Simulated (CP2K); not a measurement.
# SiN2H4 (Si(NH2)2): a chain of runs, part 3 of 3

CP2K 2026.2. The steps go on from the part before.

### 5 Energy and gradient at PM3 (run 4)

calc.inp reads:

```
&FORCE_EVAL
  METHOD QUICKSTEP
  &DFT
    &QS
      METHOD PM3
      EPS_DEFAULT 1.0E-10
      &SE
        &COULOMB
          CUTOFF [angstrom] 50
          RC_RANGE [angstrom] 0
        &END COULOMB
        &EXCHANGE
          CUTOFF [angstrom] 50
          RC_RANGE [angstrom] 0
        &END EXCHANGE
      &END SE
    &END QS
    &POISSON
      PERIODIC NONE
      POISSON_SOLVER ANALYTIC
    &END POISSON
    ! SCF settings
    &SCF
      SCF_GUESS ATOMIC
      EPS_SCF 1.0E-06
      MAX_SCF 100
      ADDED_MOS 2
      &DIAGONALIZATION
        ALGORITHM STANDARD
      &END DIAGONALIZATION
      &MIXING
        METHOD DIRECT_P_MIXING
        ALPHA 0.4
      &END MIXING
    &END SCF
    &PRINT
      &MOMENTS
        PERIODIC F
        REFERENCE COM
        MAX_MOMENT 1
      &END MOMENTS
      &MO ON
        ENERGIES T
        OCCUPATION_NUMBERS T
        NDIGITS 6
        &EACH
          QS_SCF 0
        &END EACH
        ADD_LAST NUMERIC
      &END MO
      &HIRSHFELD OFF
      &END HIRSHFELD
    &END PRINT
  &END DFT
  ! atoms, cell and kinds
  &SUBSYS
    ! vacuum box
    &CELL
      ABC 12.7 9.4 9.2
      PERIODIC NONE
    &END CELL
    &COORD
      UNIT bohr
      Si    11.9118792    10.1605963     7.9489251
      N     14.7206056     8.9911827     8.8965547
      H     16.3676852     9.6679938     8.2731567
      H     14.9769715     7.5744947    10.1173253
      N      9.0792156     9.0884507     8.9393721
      H      7.4472103     9.8231347     8.3424057
      H      8.7926689     7.6791213    10.1619474
    &END COORD
    &TOPOLOGY
      &CENTER_COORDINATES
      &END CENTER_COORDINATES
    &END TOPOLOGY
  &END SUBSYS
  &PRINT
    &FORCES ON
    &END FORCES
  &END PRINT
&END FORCE_EVAL

&GLOBAL
  PROJECT calc
  RUN_TYPE ENERGY_FORCE
  PRINT_LEVEL MEDIUM
&END GLOBAL
```

Launch:

```console
$ OMP_NUM_THREADS=1 cp2k.psmp -i calc.inp > calc.out 2>&1
```

Standard output, shortened:

```text
CP2K| version string:                                       CP2K version 2026.2
[...]
 GLOBAL| Method name                                                        CP2K
[...]
 GLOBAL| Run type                                                   ENERGY_FORCE
[...]
                             - Atoms:                                          7
[...]
                             - Spherical basis functions:                     16
[...]
 Number of electrons:                                                         18
[...]
  *** SCF run converged in    15 steps ***
  Core-core repulsion energy [eV]:                            735.93730569950037
  Core Hamiltonian energy [eV]:                              -713.11906946060105
  Two-electron integral energy [eV]:                         -964.02412318434585
  Electronic energy [eV]:                                   -1195.13113105277421
  Total energy [eV]:                                         -459.19382535327367
  Atomic reference energy [eV]:                               458.84699618802733
  Heat of formation [kcal/mol]:                                -7.99807118834612
[...]
 ENERGY| Total FORCE_EVAL ( QS ) energy [hartree]            -16.875063310778522
[...]
```

Wall time 0.4 s (1 thread of Arm Neoverse N1, shared host); peak memory 0.14 GiB.

### 6 Summary of results

The summary covers parts 1 to 3.

| quantity | value |
| --- | --- |
| run 1, PM3: total energy at the end | -16.88720 Eh |
| run 1, PM3: dipole moment | 3.19 D |
| run 1, PM3: heat of formation | -15.6 kcal/mol |
| doublet cation, run 2: total energy | -16.60088 Eh |
| doublet cation, run 2: HOMO energy (highest over α and β) | -13.86 eV |
| doublet cation, run 2: LUMO energy (lowest over α and β) | -7.68 eV |
| doublet cation, run 2: heat of formation at this unrelaxed shape | 164.1 kcal/mol |
| doublet cation, run 2: largest force on an atom | 2.511 eV/Å |
| doublet cation, run 3: total energy at the end | -16.60994 Eh |
| doublet cation, run 3: heat of formation | 158.4 kcal/mol |
| run 4, PM3: total energy | -16.87506 Eh |
| run 4, PM3: dipole moment | 3.33 D |
| run 4, PM3: HOMO energy | -7.33 eV |
| run 4, PM3: LUMO energy | -0.27 eV |
| run 4, PM3: HOMO–LUMO gap | 7.06 eV |
| run 4, PM3: heat of formation at this unrelaxed shape | -8.0 kcal/mol |
| run 4, PM3: largest force on an atom | 2.861 eV/Å |
| adiabatic ionisation energy (to the doublet cation, no zero-point term) | 7.545 eV |

The adiabatic ionisation energy (to the doublet cation, no zero-point term) is 7.54 eV (728 kJ/mol). The largest force (run 4, PM3) is 2.86 eV/Å: the shape isn't a stationary point for this species at this level. The optimisation (run 1, PM3) took 7 steps. The optimisation (doublet cation, run 3) took 10 steps.
